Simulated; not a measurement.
Ge (P4₃2₁2, No. 96, 12 atoms in the cell; start mp-137; another form than the element's usual one)

Calculation: PBE0 (plane waves, PAW).

Run with plane-wave cutoff 500 eV, 4×4×4 k mesh, gaussian smearing 0.02 eV, scalar-relativistic PAW data made under PBE.

Cell (relaxed with r²SCAN):

```cif
data_Ge12
_chemical_formula_sum 'Ge12'
_space_group_name_H-M_alt 'P43212'
_space_group_IT_number 96
_space_group_name_Hall 'P 4nw 2abw'
_cell_length_a 5.95031
_cell_length_b 5.95031
_cell_length_c 7.08412
_cell_angle_alpha 90.000
_cell_angle_beta 90.000
_cell_angle_gamma 90.000
loop_
_atom_site_label
_atom_site_type_symbol
_atom_site_symmetry_multiplicity
_atom_site_Wyckoff_symbol
_atom_site_fract_x
_atom_site_fract_y
_atom_site_fract_z
_atom_site_occupancy
Ge1 Ge 4 a 0.08451 0.08451 0.00000 1
Ge2 Ge 8 b 0.16941 0.37270 0.24449 1
```

```
Property                       Result
--------  ---------------------------
band gap  2.10 eV (on the SCF k mesh)
```

Note: cell and atoms aren't relaxed at this level (largest force component 0.05 eV/Å, pressure -0.5 GPa).

Spin–orbit coupling is not included.

Static lattice: no zero-point or thermal effects.

A start named mp-… is a Materials Project structure, which need not be a measured phase.

The program is a first-principles code.
